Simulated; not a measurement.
C3H7FO2 (`CCOC(O)F`). Total charge 0; spin multiplicity 1. The geometry is a stationary point of PBE0-D4/def2-TZVP. It is one conformer, not always the lowest.

```xyz
13

C    -0.373   -0.212    1.552
C    -0.532    0.823    0.461
O    -0.630    0.265   -0.843
C     0.564   -0.016   -1.457
O     1.119   -1.211   -1.081
F     0.282   -0.041   -2.791
H    -1.190   -0.935    1.515
H     0.572   -0.749    1.461
H    -0.399    0.278    2.529
H     0.294    1.545    0.486
H    -1.460    1.382    0.598
H     1.319    0.758   -1.276
H     0.433   -1.886   -1.153
```

What is the dipole moment at PBE/def2-TZVPP? (Estimate.)

The calculation gave: 2.24 D, with components (-0.30, 0.19, 2.22) D in this frame, pointing from negative to positive charge.

And with r2SCAN, B3LYP, ωB97M-V? (Estimate.)

The program gave: r2SCAN 2.33 D, B3LYP 2.39 D, ωB97M-V 2.39 D.

Give the Mulliken charges with PBE, r2SCAN, B3LYP in def2-TZVPP. (Estimate.)

The calculation gave: 
```csv
atom,PBE,r2SCAN,B3LYP
C1,-0.26,-0.16,-0.25
C2,0.02,0.14,0.04
O3,-0.22,-0.30,-0.29
C4,0.27,0.41,0.37
O5,-0.27,-0.33,-0.31
F6,-0.17,-0.21,-0.22
H7,0.08,0.05,0.08
H8,0.09,0.06,0.09
H9,0.08,0.04,0.08
H10,0.05,0.02,0.06
H11,0.09,0.05,0.10
H12,0.04,0.02,0.06
H13,0.19,0.20,0.19
```

B3LYP here is the variant with VWN-RPA as its local correlation; programs differ in this.

Wall times of runs on this molecule (13 atoms): PBE0-D4/def2-TZVPP single point, 1.4 s; wB97M-V/def2-TZVPP single point, 2.2 s; PBE0-D4/def2-TZVP relaxation, 6 s. They ran on one NVIDIA H100 GPU, with 2 threads of AMD EPYC 7R13. The hosts and some GPUs were shared with other jobs. The program was a development build.
